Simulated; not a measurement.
# Cohesive energy of 1T (CdI2-type) ZrTe₂ at several levels of theory

No measured value is used here.

```csv
level (code),value (eV/atom),cell (Å³/atom)
LDA,5.56,27.65
PBE,4.57,32.10
rVV10,4.87,31.35
r²SCAN,4.48,32.50
HSE06,4.44,32.41
```

Free atoms are spin-polarised, in the lowest state found; at levels without +SOC their spin–orbit coupling is left out.  Density-functional levels without +SOC have no spin–orbit coupling, which shifts binding energies of heavy elements. LDA: LDA has no dispersion term either, though it tends to give short spacings of layers, chains or molecules. LDA, PBE, rVV10, r²SCAN, HSE06: the relaxation could not lower the start's symmetry, so the cell can be a saddle point above a distorted one. PBE, r²SCAN, HSE06: the cell comes from a level without a dispersion term, which matters for the spacing of layers, chains or molecules. r²SCAN: the free Zr atom came out as a quintet (four unpaired electrons), whereas LDA gives a triplet, as in the real atom's ground state, so part of the difference between these levels comes from the atom. HSE06: the free atom's electronic state is in doubt. Each level is taken at its own relaxed cell. Cutoffs and k meshes differ between the levels. The program's density-functional and Hartree–Fock values are scalar-relativistic unless marked +SOC, with PAW data made under PBE.

The program is a first-principles code.
